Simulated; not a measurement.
Structure relaxation of Li2Mg

Theory: DFT PBE, scalar-relativistic, plane waves, PAW. Cutoff 420 eV, Γ-centred k mesh, Gaussian smearing, no spin polarisation in the final step.

The start puts Li2Mg on the sites of a reported Hg2Rh cell (P4/mmm, No. 123), with Mg in place of Rh, Li in place of Hg, at a guessed volume.

```yaml
crystal:
  lattice:
    - [4.50333, 0.00000, 0.00000]
    - [0.00000, 4.50333, 0.00000]
    - [0.00000, 0.00000, 2.96660]
  atoms:
    - { symbol: Li, position: [0.00000, 0.50000, 0.50000] }
    - { symbol: Li, position: [0.50000, 0.00000, 0.50000] }
    - { symbol: Mg, position: [0.00000, 0.00000, 0.00000] }
```

Steps on the 4×4×6 mesh (3 atoms). 5 of 5 steps are shown, and the free energy counts from the last. Trial steps that were taken back and renewals of the plane-wave basis can be among the rows.

```
step  ΔF (meV/atom) V (Å³/atom) P (GPa)
   1          114.1        20.05     6.80
   2           39.8        22.40     3.30
   3            4.2        25.33     0.84
   4            0.5        26.56     0.11
   5            0.0        26.56     0.16
```

A final relaxation ran on a 10×10×14 mesh. The relaxed crystal, P4/mmm (No. 123):

```cif
data_structure
_symmetry_space_group_name_H-M 'P4/mmm'
_symmetry_Int_Tables_number 123
_cell_length_a 4.9025
_cell_length_b 4.9025
_cell_length_c 3.2966
_cell_angle_alpha 90.000
_cell_angle_beta 90.000
_cell_angle_gamma 90.000
_cell_volume 79.23
loop_
_atom_site_label
_atom_site_type_symbol
_atom_site_symmetry_multiplicity
_atom_site_Wyckoff_symbol
_atom_site_fract_x
_atom_site_fract_y
_atom_site_fract_z
_atom_site_occupancy
Li1 Li 2 e 0.00000 0.50000 0.50000 1
Mg1 Mg 1 a 0.00000 0.00000 0.00000 1
```

- Volume per atom: 26.41 Å³
- Density: 0.80 g/cm³
- Energy over the elements: 0.19 eV/atom
- Gap on the 10×10×14 mesh: 0 eV (a metal)

The zero of energy is the elements' standard structures at the same level; no fitted shifts are applied.

The final run used a 10×10×14 mesh on its 3-atom cell and 0.10 eV smearing. The k mesh leaves about 4 meV/atom of noise in metals.

Symmetry constrained the relaxation, so the result can be a saddle point.

Cost: 3 runs of about 0.86 core-minutes in all, on Arm Neoverse V2 (shared hosts).